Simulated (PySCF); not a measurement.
# FCI/STO-3G run of [CF3]− (SMILES F[C-](F)F)

What is the energy change on altering one bond length of [CF3]− at FCI/STO-3G? The job is set up through a Python script.

Program for the calculation: PySCF 2.14.0.

8 further runs of the same task are left out: 8 set aside as unsound or not needed.

## 1. The molecule

The species is [CF3]− (4 atoms), meant as a singlet with charge -1. SMILES: `F[C-](F)F`. The coordinates come from a PBE0-D4/def2-TZVPD relaxation.

Bond lengths: F1–C2 1.420 Å, C2–F3 1.420 Å, C2–F4 1.420 Å. Angles: F1–C2–F3 100.0°, F1–C2–F4 100.0°, F3–C2–F4 100.0°.

## 2. A single-point energy at FCI/STO-3G

The input, input.xyz:

```xyz
4

F     -1.222100     0.038800     0.331900
C     -0.066700    -0.100500    -0.481500
F      0.670200    -1.034400     0.293700
F      0.618700     1.096100    -0.144200
```

The input, run.py:

```python
# F[C-](F)F
from pyscf import gto, mcscf
from pyscf import fci

mol = gto.M(
    atom='input.xyz',
    verbose=4,
    charge=-1,
    basis='sto-3g',
    max_memory=1860,
)

mf = mol.RHF()
mf.conv_tol = 1e-10
mf.kernel()
if not mf.converged:
    mf = mf.newton().run(mf.mo_coeff, mf.mo_occ)

cas = mcscf.CASCI(mf, mf.mo_coeff.shape[-1] - 4, (mol.nelec[0] - 4, mol.nelec[1] - 4))  # full CI above the frozen core
cas.fcisolver = fci.direct_spin0.FCI(mol)  # even spin states alone
cas.kernel()
print('<S^2> = %.4f' % cas.fcisolver.spin_square(cas.ci, cas.ncas, cas.nelecas)[0])
e_tot = cas.e_tot
print('Final energy', e_tot)
```

Command:

```
$ OMP_NUM_THREADS=1 python run.py
```

The program printed:

```text
PySCF version 2.14.0

[INPUT] num. atoms = 4
[INPUT] num. electrons = 34
[INPUT] charge = -1
[INPUT] spin (= nelec alpha-beta = 2S) = 0
[INPUT] symmetry False subgroup None
[INPUT] Mole.unit = angstrom
[INPUT] Symbol           X                Y                Z      unit          X                Y                Z       unit  Magmom
[INPUT]  1 F     -1.222100000000   0.038800000000   0.331900000000 AA   -2.309434296831   0.073321373633   0.627200100743 Bohr   0.0
[INPUT]  2 C     -0.066700000000  -0.100500000000  -0.481500000000 AA   -0.126044732508  -0.189917475519  -0.909903128978 Bohr   0.0
[INPUT]  3 F      0.670200000000  -1.034400000000   0.293700000000 AA    1.266494448684  -1.954732703250   0.555012562785 Bohr   0.0
[INPUT]  4 F      0.618700000000   1.096100000000  -0.144200000000 AA    1.169173553268   2.071328805136  -0.272498507162 Bohr   0.0

nuclear repulsion = 119.483227654824
number of shells = 12
number of NR pGTOs = 60
number of NR cGTOs = 20
basis = sto-3g
ecp = {}

******** <class 'pyscf.scf.hf.RHF'> ********
method = RHF
initial guess = minao
damping factor = 0
level_shift factor = 0
DIIS = <class 'pyscf.scf.diis.CDIIS'>
diis_start_cycle = 1
diis_space = 8
diis_damp = 0
SCF conv_tol = 1e-10
SCF conv_tol_grad = None
SCF max_cycles = 50
direct_scf = True
direct_scf_tol = 1e-13
Set gradient conv threshold to 1e-05
Initial guess from minao.
init E= -331.315732466754
  HOMO = -0.195686456659229  LUMO = 0.350048283004335  gap/eV = 14.85020
cycle= 1 E= -331.194660150313  delta_E= 0.121  |g|= 0.514  |ddm|= 2.51
  HOMO = 0.0577903347839043  LUMO = 0.840894948799851  gap/eV = 21.30936
cycle= 2 E= -331.307623431079  delta_E= -0.113  |g|= 0.128  |ddm|= 0.914
  HOMO = 0.101089521850616  LUMO = 0.926551743492809  gap/eV = 22.46197
cycle= 3 E= -331.314878521259  delta_E= -0.00726  |g|= 0.0408  |ddm|= 0.197
  HOMO = 0.0983054446504322  LUMO = 0.935477615243288  gap/eV = 22.78062
cycle= 4 E= -331.316344792361  delta_E= -0.00147  |g|= 0.00249  |ddm|= 0.163
  HOMO = 0.099502143816818  LUMO = 0.935037175876983  gap/eV = 22.73607
cycle= 5 E= -331.316349294956  delta_E= -4.5e-06  |g|= 0.000583  |ddm|= 0.00739
  HOMO = 0.0991998593950464  LUMO = 0.935130654105202  gap/eV = 22.74684
cycle= 6 E= -331.316349569709  delta_E= -2.75e-07  |g|= 0.000103  |ddm|= 0.00186
  HOMO = 0.0992689134572903  LUMO = 0.93509882637279  gap/eV = 22.74409
cycle= 7 E= -331.316349577653  delta_E= -7.94e-09  |g|= 1.76e-05  |ddm|= 0.000309
  HOMO = 0.0992621534331547  LUMO = 0.9351044055572  gap/eV = 22.74443
cycle= 8 E= -331.316349577856  delta_E= -2.03e-10  |g|= 3.24e-06  |ddm|= 4.07e-05
  HOMO = 0.0992621119015812  LUMO = 0.935104867353267  gap/eV = 22.74444
cycle= 9 E= -331.316349577863  delta_E= -7.22e-12  |g|= 1.62e-07  |ddm|= 8.73e-06
  HOMO = 0.0992620907922144  LUMO = 0.935104895392711  gap/eV = 22.74444
Extra cycle  E= -331.316349577863  delta_E= 3.41e-13  |g|= 4.74e-08  |ddm|= 2.67e-07
converged SCF energy = -331.316349577863

******** <class 'pyscf.mcscf.casci.CASCI'> ********
CAS (13e+13e, 16o), ncore = 4, nvir = 0
natorb = False
canonicalization = True
sorting_mo_energy = False
******** <class 'pyscf.fci.direct_spin0.FCISolver'> ********
max. cycles = 100
conv_tol = 1e-10
davidson only = False
linear dependence = 1e-14
level shift = 0.001
max iter space = 12
nroots = 1
pspace_size = 400
spin = None
Density matrix diagonal elements [1.99714933 1.99762124 1.99762155 1.98743292 1.98374266 1.98373583
 1.99711044 1.99630633 1.99629866 1.99688467 1.98509361 1.9850787
 1.97160006 0.04271431 0.04269729 0.0389124 ]
CASCI converged
CASCI E = -331.417098145684  E(CI) = -142.537292313669  S^2 = 0.0000000
<S^2> = 0.0000
Final energy -331.417098145684
```

It took 9.9 s on 1 thread of Arm Neoverse V2, shared host; peak memory 0.18 GiB.

## 3. The distorted shape at the same level

The input, input.py:

```python
from pyscf import gto, mcscf
from pyscf import fci

mol = gto.M(
    atom='''
F   -2.146396   0.150237   0.982603
C   -0.066700  -0.100500  -0.481500
F    0.670200  -1.034400   0.293700
F    0.618700   1.096100  -0.144200
''',
    max_memory=1860,
    basis='sto-3g',
    verbose=3,
    charge=-1,
)

hf = mol.RHF()
hf.conv_tol = 1e-10
hf.kernel()
if not hf.converged:
    hf = hf.newton().run(hf.mo_coeff, hf.mo_occ)

cas = mcscf.CASCI(hf, hf.mo_coeff.shape[-1] - 4, (mol.nelec[0] - 4, mol.nelec[1] - 4))  # full CI above the frozen core
cas.fcisolver = fci.direct_spin0.FCI(mol)  # even spin states alone
cas.kernel()
print('<S^2> = %.4f' % cas.fcisolver.spin_square(cas.ci, cas.ncas, cas.nelecas)[0])
e_tot = cas.e_tot
print('E = %.10f Eh' % e_tot)
```

Command:

```
$ OMP_NUM_THREADS=1 python input.py
```

The program printed:

```text
converged SCF energy = -331.088886059652
CASCI E = -331.281057026048  E(CI) = -130.485660610650  S^2 = 0.0000000
<S^2> = 0.0000
E = -331.2810570260 Eh
```

Wall time 17 s (1 thread of Arm Neoverse V2, shared host); peak memory 0.18 GiB.

## 4. What came out

Level: FCI/STO-3G, 4 core orbitals frozen.

| quantity | value |
| --- | --- |
| first shape: total energy | -331.41710 Eh |
| first shape: HOMO energy (Hartree–Fock orbitals) | 2.70 eV |
| first shape: LUMO energy (Hartree–Fock orbitals) | 25.45 eV |
| first shape: HOMO–LUMO gap (to an unbound level, set by the basis) | 22.74 eV |
| first shape: correlation energy (4 core orbitals frozen) | -100.7 mEh |
| distorted shape: total energy | -331.28106 Eh |
| distorted shape: HOMO energy (Hartree–Fock orbitals) | 4.73 eV |
| distorted shape: LUMO energy (Hartree–Fock orbitals) | 13.31 eV |
| distorted shape: HOMO–LUMO gap (to an unbound level, set by the basis) | 8.57 eV |
| distorted shape: correlation energy (4 core orbitals frozen) | -192.2 mEh |
| energy change with the F1–C2 bond stretched from 1.420 to 2.556 Å | 3.702 eV |

What this shows: With the F1–C2 bond stretched from 1.420 to 2.556 Å the energy rises by 3.70 eV (85 kcal/mol). The first shape isn't relaxed at this level, so the change isn't measured from a minimum. The minimal basis adds a large error of its own. Mulliken charges (first shape) of the mean-field density run from -0.33 on F3 to -0.02 on C2. The HOMO (first shape) lies at positive energy, 2.70 eV: the electron is unbound at this level or held by a compact basis; values depend on the basis. Mulliken charges (distorted shape) of the mean-field density run from -0.60 on F1 to +0.08 on C2. The HOMO (distorted shape) lies at positive energy, 4.73 eV: the electron is unbound at this level or held by a compact basis; values depend on the basis.
